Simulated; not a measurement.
The first iterations of a band of ClH3Si + H4Si (10 atoms, charge 0, multiplicity 1).

Method: RKS B3LYP-D4/6-31G* in the program.

- movable images: 5
- climbing image: yes
- spring: 5.0 eV/Å²
- optimiser: quadratic models (default)
- start path: through a guess of the saddle point
- force threshold: 0.05 eV/Å
- iteration limit: 60
- end points: relaxed

Image 0:

```xyz
10
Properties=species:S:1:pos:R:3
Si 0.676 -0.037 -0.103
Cl 1.466 0.114 1.813
H 1.781 0.124 -1.078
H -0.328 1.036 -0.291
H 0.043 -1.367 -0.255
Si -3.202 0.027 1.324
H -3.171 -0.820 0.102
H -4.337 -0.390 2.187
H -3.368 1.449 0.930
H -1.926 -0.136 2.066
```

Image 6:

```xyz
10
Properties=species:S:1:pos:R:3
Si -0.474 0.040 -0.513
Cl 0.524 -0.505 3.359
H 0.494 0.993 0.086
H -0.646 0.365 -1.956
H 0.061 -1.343 -0.397
Si -2.550 0.198 0.575
H -3.559 -0.704 -0.043
H -2.423 -0.201 2.010
H -3.072 1.591 0.551
H -0.722 -0.434 3.022
```

| iteration | highest image above the first end (eV) | largest band force component (eV/Å) |
| --- | --- | --- |
| 1 | 5.739 | 6.037 |
| 2 | 4.230 | 2.180 |
| 3 | 3.670 | 0.997 |
| 4 | 3.291 | 0.979 |
| 5 | 2.812 | 0.781 |
| 6 | 2.535 | 0.662 |
| 7 | 2.159 | 0.927 |
| 8 | 1.974 | 0.787 |
| 9 | 1.821 | 0.935 |
| 10 | 1.911 | 0.741 |

Q: Does the band converge within its limit, and where does its top end?

A: It converged. It ended after 31 iterations with the highest image 2.716 eV above the first end. Beside the main top the profile has a ripple of under 15 meV (maxima at images 3, 5), which may be a very shallow well or noise. Neighbouring images differ by up to 2.4 eV, so the band resolves the path poorly. A vibrational analysis at the climbing image gives one clearly imaginary mode, 859i cm⁻¹: a first-order saddle point. The orbitals stay closed-shell, which can raise the energy where a bond breaks towards radicals; this wasn't checked here.

Run time: 4.6 min on 1 thread of Intel(R) Xeon(R) 6975P-C (Granite Rapids), with other jobs on the host, peak memory 0.17 GiB.
